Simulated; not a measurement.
Breaking the O1–O2 bond in O2 (multiplicity 3 held). Energies count from the point at 1.204 Å.


Restricted levels (R-, RO-) in cc, def2 and unpolarised 6-31G sets keep to the state of the molecule at rest. U- levels take the lowest unrestricted solution at each point, which mixes spins at long bonds. Active spaces are followed from rest. Curves can end on different states.

Cores are frozen in the correlated methods.

The values were computed with an electronic-structure code. Each number belongs to the level named beside it.

```
level                                 energy at R = 4.817 Å (kcal/mol)
------------------------------------  --------------------------------
RO-r2SCAN/cc-pVTZ                                               232.09
U-B3LYP/cc-pVTZ                                                 139.86
RO-wB97X-V/cc-pVTZ                                              341.18
U-MP2/cc-pVTZ                                                   149.03
U-SCS-MP2/cc-pVTZ                                               134.59
U-CCSD/cc-pVTZ                                                     ___
SC-NEVPT2 on CASSCF(12,8)/cc-pVTZ                                  ___
FIC-MRCISD on CASSCF(12,8)/cc-pVTZ                              110.56
FIC-MRCISD+Q on CASSCF(12,8)/cc-pVTZ                            112.31
```

Question: Some entries are withheld; supply them.

Answer: 
- U-CCSD/cc-pVTZ, energy at R = 4.817 Å (kcal/mol): 122.40
- SC-NEVPT2 on CASSCF(12,8)/cc-pVTZ, energy at R = 4.817 Å (kcal/mol): 117.98

Doubts at one or more of the structures used: a restricted determinant that unrestricted orbitals would lower (RO-r2SCAN/cc-pVTZ, RO-wB97X-V/cc-pVTZ); a spin-contaminated determinant (U-B3LYP/cc-pVTZ, U-MP2/cc-pVTZ, U-SCS-MP2/cc-pVTZ, U-CCSD/cc-pVTZ); the program's own flag: other amplitudes (U-CCSD/cc-pVTZ).
